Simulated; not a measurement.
Related cells compared by their lattice constants.

Cell A: Li4Si23 (Pm-3n), 54 atoms in the cell; this is a structure built by hand that this text hasn't matched to a measured one, k-point mesh 4×4×4 on the run's own vectors.
```
CELL_PARAMETERS angstrom
     10.18761     0.00000     0.00000
      0.00000    10.18761     0.00000
      0.00000     0.00000    10.18761
ATOMIC_POSITIONS crystal
  Li 0.00000 0.00000 0.00000
  Li 0.50000 0.50000 0.50000
  Li 0.25000 0.50000 0.00000
  Li 0.00000 0.75000 0.50000
  Li 0.75000 0.50000 0.00000
  Li 0.00000 0.25000 0.50000
  Li 0.50000 0.00000 0.75000
  Li 0.50000 0.00000 0.25000
  Si 0.25000 0.00000 0.50000
  Si 0.50000 0.75000 0.00000
  Si 0.75000 0.00000 0.50000
  Si 0.50000 0.25000 0.00000
  Si 0.00000 0.50000 0.75000
  Si 0.00000 0.50000 0.25000
  Si 0.18381 0.18381 0.18381
  Si 0.31619 0.68381 0.68381
  Si 0.81619 0.81619 0.18381
  Si 0.68381 0.31619 0.68381
  Si 0.18381 0.81619 0.81619
  Si 0.31619 0.31619 0.31619
  Si 0.81619 0.18381 0.81619
  Si 0.68381 0.68381 0.31619
  Si 0.81619 0.81619 0.81619
  Si 0.68381 0.31619 0.31619
  Si 0.18381 0.18381 0.81619
  Si 0.31619 0.68381 0.31619
  Si 0.81619 0.18381 0.18381
  Si 0.68381 0.68381 0.68381
  Si 0.18381 0.81619 0.18381
  Si 0.31619 0.31619 0.68381
  Si 0.00000 0.30844 0.11671
  Si 0.19156 0.50000 0.61671
  Si 0.00000 0.69156 0.11671
  Si 0.80844 0.50000 0.61671
  Si 0.00000 0.69156 0.88329
  Si 0.19156 0.50000 0.38329
  Si 0.00000 0.30844 0.88329
  Si 0.80844 0.50000 0.38329
  Si 0.11671 0.00000 0.30844
  Si 0.61671 0.19156 0.50000
  Si 0.11671 0.00000 0.69156
  Si 0.61671 0.80844 0.50000
  Si 0.88329 0.00000 0.69156
  Si 0.38329 0.19156 0.50000
  Si 0.88329 0.00000 0.30844
  Si 0.38329 0.80844 0.50000
  Si 0.50000 0.61671 0.80844
  Si 0.30844 0.11671 0.00000
  Si 0.50000 0.61671 0.19156
  Si 0.69156 0.11671 0.00000
  Si 0.50000 0.38329 0.19156
  Si 0.30844 0.88329 0.00000
  Si 0.50000 0.38329 0.80844
  Si 0.69156 0.88329 0.00000
```

Cell B: K4Si23 (Pm-3n), 54 atoms in the cell; this is a structure built by hand that this text hasn't matched to a measured one, k-point mesh 4×4×4 on the run's own vectors.
```yaml
crystal:
  lattice:
    - [10.34496, 0.00000, 0.00000]
    - [0.00000, 10.34496, 0.00000]
    - [0.00000, 0.00000, 10.34496]
  atoms:
    - { symbol: K, position: [0.00000, 0.00000, 0.00000] }
    - { symbol: K, position: [0.50000, 0.50000, 0.50000] }
    - { symbol: K, position: [0.25000, 0.50000, 0.00000] }
    - { symbol: K, position: [0.00000, 0.75000, 0.50000] }
    - { symbol: K, position: [0.75000, 0.50000, 0.00000] }
    - { symbol: K, position: [0.00000, 0.25000, 0.50000] }
    - { symbol: K, position: [0.50000, 0.00000, 0.75000] }
    - { symbol: K, position: [0.50000, 0.00000, 0.25000] }
    - { symbol: Si, position: [0.25000, 0.00000, 0.50000] }
    - { symbol: Si, position: [0.50000, 0.75000, 0.00000] }
    - { symbol: Si, position: [0.75000, 0.00000, 0.50000] }
    - { symbol: Si, position: [0.50000, 0.25000, 0.00000] }
    - { symbol: Si, position: [0.00000, 0.50000, 0.75000] }
    - { symbol: Si, position: [0.00000, 0.50000, 0.25000] }
    - { symbol: Si, position: [0.18484, 0.18484, 0.18484] }
    - { symbol: Si, position: [0.31516, 0.68484, 0.68484] }
    - { symbol: Si, position: [0.81516, 0.81516, 0.18484] }
    - { symbol: Si, position: [0.68484, 0.31516, 0.68484] }
    - { symbol: Si, position: [0.18484, 0.81516, 0.81516] }
    - { symbol: Si, position: [0.31516, 0.31516, 0.31516] }
    - { symbol: Si, position: [0.81516, 0.18484, 0.81516] }
    - { symbol: Si, position: [0.68484, 0.68484, 0.31516] }
    - { symbol: Si, position: [0.81516, 0.81516, 0.81516] }
    - { symbol: Si, position: [0.68484, 0.31516, 0.31516] }
    - { symbol: Si, position: [0.18484, 0.18484, 0.81516] }
    - { symbol: Si, position: [0.31516, 0.68484, 0.31516] }
    - { symbol: Si, position: [0.81516, 0.18484, 0.18484] }
    - { symbol: Si, position: [0.68484, 0.68484, 0.68484] }
    - { symbol: Si, position: [0.18484, 0.81516, 0.18484] }
    - { symbol: Si, position: [0.31516, 0.31516, 0.68484] }
    - { symbol: Si, position: [0.00000, 0.30650, 0.11840] }
    - { symbol: Si, position: [0.19350, 0.50000, 0.61840] }
    - { symbol: Si, position: [0.00000, 0.69350, 0.11840] }
    - { symbol: Si, position: [0.80650, 0.50000, 0.61840] }
    - { symbol: Si, position: [0.00000, 0.69350, 0.88160] }
    - { symbol: Si, position: [0.19350, 0.50000, 0.38160] }
    - { symbol: Si, position: [0.00000, 0.30650, 0.88160] }
    - { symbol: Si, position: [0.80650, 0.50000, 0.38160] }
    - { symbol: Si, position: [0.11840, 0.00000, 0.30650] }
    - { symbol: Si, position: [0.61840, 0.19350, 0.50000] }
    - { symbol: Si, position: [0.11840, 0.00000, 0.69350] }
    - { symbol: Si, position: [0.61840, 0.80650, 0.50000] }
    - { symbol: Si, position: [0.88160, 0.00000, 0.69350] }
    - { symbol: Si, position: [0.38160, 0.19350, 0.50000] }
    - { symbol: Si, position: [0.88160, 0.00000, 0.30650] }
    - { symbol: Si, position: [0.38160, 0.80650, 0.50000] }
    - { symbol: Si, position: [0.50000, 0.61840, 0.80650] }
    - { symbol: Si, position: [0.30650, 0.11840, 0.00000] }
    - { symbol: Si, position: [0.50000, 0.61840, 0.19350] }
    - { symbol: Si, position: [0.69350, 0.11840, 0.00000] }
    - { symbol: Si, position: [0.50000, 0.38160, 0.19350] }
    - { symbol: Si, position: [0.30650, 0.88160, 0.00000] }
    - { symbol: Si, position: [0.50000, 0.38160, 0.80650] }
    - { symbol: Si, position: [0.69350, 0.88160, 0.00000] }
```

Cell C: Rb4Si23 (Pm-3n), 54 atoms in the cell; this is a structure built by hand that this text hasn't matched to a measured one, k-point mesh 4×4×4 on the run's own vectors.
```yaml
crystal:
  lattice:
    - [10.41511, 0.00000, 0.00000]
    - [0.00000, 10.41511, 0.00000]
    - [0.00000, 0.00000, 10.41511]
  atoms:
    - { symbol: Rb, position: [0.00000, 0.00000, 0.00000] }
    - { symbol: Rb, position: [0.50000, 0.50000, 0.50000] }
    - { symbol: Rb, position: [0.25000, 0.50000, 0.00000] }
    - { symbol: Rb, position: [0.00000, 0.75000, 0.50000] }
    - { symbol: Rb, position: [0.75000, 0.50000, 0.00000] }
    - { symbol: Rb, position: [0.00000, 0.25000, 0.50000] }
    - { symbol: Rb, position: [0.50000, 0.00000, 0.75000] }
    - { symbol: Rb, position: [0.50000, 0.00000, 0.25000] }
    - { symbol: Si, position: [0.25000, 0.00000, 0.50000] }
    - { symbol: Si, position: [0.50000, 0.75000, 0.00000] }
    - { symbol: Si, position: [0.75000, 0.00000, 0.50000] }
    - { symbol: Si, position: [0.50000, 0.25000, 0.00000] }
    - { symbol: Si, position: [0.00000, 0.50000, 0.75000] }
    - { symbol: Si, position: [0.00000, 0.50000, 0.25000] }
    - { symbol: Si, position: [0.18508, 0.18508, 0.18508] }
    - { symbol: Si, position: [0.31492, 0.68508, 0.68508] }
    - { symbol: Si, position: [0.81492, 0.81492, 0.18508] }
    - { symbol: Si, position: [0.68508, 0.31492, 0.68508] }
    - { symbol: Si, position: [0.18508, 0.81492, 0.81492] }
    - { symbol: Si, position: [0.31492, 0.31492, 0.31492] }
    - { symbol: Si, position: [0.81492, 0.18508, 0.81492] }
    - { symbol: Si, position: [0.68508, 0.68508, 0.31492] }
    - { symbol: Si, position: [0.81492, 0.81492, 0.81492] }
    - { symbol: Si, position: [0.68508, 0.31492, 0.31492] }
    - { symbol: Si, position: [0.18508, 0.18508, 0.81492] }
    - { symbol: Si, position: [0.31492, 0.68508, 0.31492] }
    - { symbol: Si, position: [0.81492, 0.18508, 0.18508] }
    - { symbol: Si, position: [0.68508, 0.68508, 0.68508] }
    - { symbol: Si, position: [0.18508, 0.81492, 0.18508] }
    - { symbol: Si, position: [0.31492, 0.31492, 0.68508] }
    - { symbol: Si, position: [0.00000, 0.30602, 0.11949] }
    - { symbol: Si, position: [0.19398, 0.50000, 0.61949] }
    - { symbol: Si, position: [0.00000, 0.69398, 0.11949] }
    - { symbol: Si, position: [0.80602, 0.50000, 0.61949] }
    - { symbol: Si, position: [0.00000, 0.69398, 0.88051] }
    - { symbol: Si, position: [0.19398, 0.50000, 0.38051] }
    - { symbol: Si, position: [0.00000, 0.30602, 0.88051] }
    - { symbol: Si, position: [0.80602, 0.50000, 0.38051] }
    - { symbol: Si, position: [0.11949, 0.00000, 0.30602] }
    - { symbol: Si, position: [0.61949, 0.19398, 0.50000] }
    - { symbol: Si, position: [0.11949, 0.00000, 0.69398] }
    - { symbol: Si, position: [0.61949, 0.80602, 0.50000] }
    - { symbol: Si, position: [0.88051, 0.00000, 0.69398] }
    - { symbol: Si, position: [0.38051, 0.19398, 0.50000] }
    - { symbol: Si, position: [0.88051, 0.00000, 0.30602] }
    - { symbol: Si, position: [0.38051, 0.80602, 0.50000] }
    - { symbol: Si, position: [0.50000, 0.61949, 0.80602] }
    - { symbol: Si, position: [0.30602, 0.11949, 0.00000] }
    - { symbol: Si, position: [0.50000, 0.61949, 0.19398] }
    - { symbol: Si, position: [0.69398, 0.11949, 0.00000] }
    - { symbol: Si, position: [0.50000, 0.38051, 0.19398] }
    - { symbol: Si, position: [0.30602, 0.88051, 0.00000] }
    - { symbol: Si, position: [0.50000, 0.38051, 0.80602] }
    - { symbol: Si, position: [0.69398, 0.88051, 0.00000] }
```

Cell D: Cs4Si23 (Pm-3n), 54 atoms in the cell; this is a structure built by hand that this text hasn't matched to a measured one, k-point mesh 4×4×4 on the run's own vectors.
```xyz
54
Lattice="10.5008 0.0000 0.0000 0.0000 10.5008 0.0000 0.0000 0.0000 10.5008" Properties=species:S:1:pos:R:3 pbc="T T T"
Cs     0.0000     0.0000     0.0000
Cs     5.2504     5.2504     5.2504
Cs     2.6252     5.2504     0.0000
Cs     0.0000     7.8756     5.2504
Cs     7.8756     5.2504     0.0000
Cs     0.0000     2.6252     5.2504
Cs     5.2504     0.0000     7.8756
Cs     5.2504     0.0000     2.6252
Si     2.6252     0.0000     5.2504
Si     5.2504     7.8756     0.0000
Si     7.8756     0.0000     5.2504
Si     5.2504     2.6252     0.0000
Si     0.0000     5.2504     7.8756
Si     0.0000     5.2504     2.6252
Si     1.9459     1.9459     1.9459
Si     3.3045     7.1963     7.1963
Si     8.5549     8.5549     1.9459
Si     7.1963     3.3045     7.1963
Si     1.9459     8.5549     8.5549
Si     3.3045     3.3045     3.3045
Si     8.5549     1.9459     8.5549
Si     7.1963     7.1963     3.3045
Si     8.5549     8.5549     8.5549
Si     7.1963     3.3045     3.3045
Si     1.9459     1.9459     8.5549
Si     3.3045     7.1963     3.3045
Si     8.5549     1.9459     1.9459
Si     7.1963     7.1963     7.1963
Si     1.9459     8.5549     1.9459
Si     3.3045     3.3045     7.1963
Si     0.0000     3.2099     1.2744
Si     2.0405     5.2504     6.5248
Si     0.0000     7.2909     1.2744
Si     8.4603     5.2504     6.5248
Si     0.0000     7.2909     9.2264
Si     2.0405     5.2504     3.9760
Si     0.0000     3.2099     9.2264
Si     8.4603     5.2504     3.9760
Si     1.2744     0.0000     3.2099
Si     6.5248     2.0405     5.2504
Si     1.2744     0.0000     7.2909
Si     6.5248     8.4603     5.2504
Si     9.2264     0.0000     7.2909
Si     3.9760     2.0405     5.2504
Si     9.2264     0.0000     3.2099
Si     3.9760     8.4603     5.2504
Si     5.2504     6.5248     8.4603
Si     3.2099     1.2744     0.0000
Si     5.2504     6.5248     2.0405
Si     7.2909     1.2744     0.0000
Si     5.2504     3.9760     2.0405
Si     3.2099     9.2264     0.0000
Si     5.2504     3.9760     8.4603
Si     7.2909     9.2264     0.0000
```

Computed with an electronic-structure code (plane waves, PAW), the program's default PAW set. Each column's cells are at rest at that level. The structures are the rest points that the relaxations reached, not proven lowest. Larger cells are relaxed from a start prepared with the learned potential CHGNet, on a coarser mesh till forces fall under 0.03 eV/Å, which some starts already meet. The meshes named are those of the closing points. Distinct lengths of the conventional cell; for sheets those of the run's cell.

Values (Å):

| cell | PBE | r2SCAN (own geometry) |
|---|---|---|
| A | 10.188 | 10.150 |
| B | 10.345 | 10.293 |
| C | 10.415 | 10.364 |
| D | 10.501 | 10.466 |

With PBE the first length is lowest for A and highest for D. With r2SCAN (own geometry) the first length is lowest for A and highest for D.

The program is a quantum-chemistry and plane-wave code.
